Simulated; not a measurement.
A nudged elastic band was laid between two geometries of C2H2FN (6 atoms, charge 0, multiplicity 1).

Computed with RKS PBE-D4/def2-SVP.

- movable images: 7
- climbing image: yes
- spring: 5.0 eV/Å²
- optimiser: quadratic models (default)
- start path: through a guess of the saddle point
- force threshold: 0.05 eV/Å
- iteration limit: 60
- end points: relaxed

Initial state:

```xyz
6
Properties=species:S:1:pos:R:3
N -0.420 1.030 -0.261
C 0.028 -0.224 -0.002
C 0.234 -1.430 0.093
F 0.731 -2.591 0.392
H 0.213 1.602 -0.828
H -0.744 1.548 0.561
```

Final state:

```xyz
6
Properties=species:S:1:pos:R:3
N -0.073 1.152 -0.018
C 0.114 -0.192 0.058
C 0.346 -1.385 0.173
F 0.580 -2.654 0.285
H 0.015 1.535 -0.965
H -0.939 1.480 0.421
```

(1) Which bonds break or form, and what moves?

(2) Give the energies along the band, and the barrier.

(3) What is the geometry of the highest image?

The band took 36 iterations and about 8 core-minutes.

Results:

(1) No bond is made or broken.

(2) It converged. The highest image is number 4 of 0 to 8, 2.8 kJ/mol above the first end and 2.3 kJ/mol above the last; the last end lies 0.5 kJ/mol above the first. A structure lower than the last end lies on the path between it and the top, so the climb from that side starts below the end, which may itself be a saddle point or a shallow side well. A vibrational analysis at the climbing image gives one clearly imaginary mode, 355i cm⁻¹: a first-order saddle point.

```csv
image,path coordinate (Å),energy (kJ/mol)
0,0.00,0.0
1,0.15,0.5
2,0.31,0.2
3,0.46,1.4
4,0.61,2.8
5,0.73,2.1
6,0.84,0.6
7,0.96,0.0
8,1.08,0.5
```

(3) 
```xyz
6
Properties=species:S:1:pos:R:3:forces:R:3
N -0.262 1.051 -0.163 -0.03 -0.01 0.00
C 0.018 -0.243 -0.001 0.04 -0.03 0.01
C 0.490 -1.350 0.295 -0.01 0.02 0.01
F 0.535 -2.653 0.271 -0.01 -0.01 0.00
H 0.151 1.589 -0.923 0.01 0.02 -0.02
H -0.889 1.541 0.474 0.00 0.00 0.01
```

Run time: 8 min on 1 thread of Arm Neoverse N1, with other jobs on the host, peak memory 0.099 GiB.
